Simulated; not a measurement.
ZnIn2: from a trial structure to a relaxed crystal

Level of theory: DFT PBE, scalar-relativistic, plane waves, PAW. Cutoff 420 eV, Γ-centred k mesh, Gaussian smearing, no spin polarisation in the final step.

ZnIn2 was placed on the AlB2 structure type (P6/mmm, No. 191), with Zn in place of Al, In in place of B, at a guessed volume.

```yaml
crystal:
  lattice:
    - [3.97243, 0.00000, 0.00000]
    - [-1.98621, 3.44022, 0.00000]
    - [0.00000, 0.00000, 4.28917]
  atoms:
    - { symbol: Zn, position: [0.00000, 0.00000, 0.00000] }
    - { symbol: In, position: [0.33333, 0.66667, 0.50000] }
    - { symbol: In, position: [0.66667, 0.33333, 0.50000] }
```

Cell and atoms relax at zero pressure; the relaxation can't lower the symmetry of the start. After a coarse first stage the cell is made exact in the group found at 0.06 Å.

The zero of energy is the elements' standard structures at the same level; no fitted shifts are applied.

(1) Which crystal results?

(2) What are its volume, energy, density and gap?

## Answers

(1) It keeps P6/mmm (No. 191), but not the shape of the type it started on. Conventional cell: a = 5.297 Å, c = 3.051 Å. Around Zn lie 2 Zn at 3.05 Å and 12 In at 3.42 Å; In has 5 In at 3.05–3.06 Å and 6 Zn at 3.42 Å.

Space group P6/mmm (No. 191). a = 5.297 Å, b = 5.297 Å, c = 3.051 Å, α = 90.00°, β = 90.00°, γ = 120.00°
```tsv
atom	site	symmetry	x	y	z
Zn	1a	6/mmm	0.0000	0.0000	0.0000
In	2d	-6m2	0.3333	0.6667	0.5000
```

(2) The volume per atom is 24.71 Å³. The density is 6.61 g/cm³. The energy over the elements is 0.16 eV/atom and the gap on the 12×12×14 mesh is 0 eV (a metal).

The final run used a 12×12×14 mesh on its 3-atom cell and 0.10 eV smearing. For metals, differences of a few meV/atom aren't resolved. Symmetry constrained the relaxation, so the result can be a saddle point. The steps took of the order of 100 core-seconds in all.

Cost: 4 runs of about 1.7 core-minutes in all, on Intel Xeon 6975P-C (Granite Rapids) (shared hosts).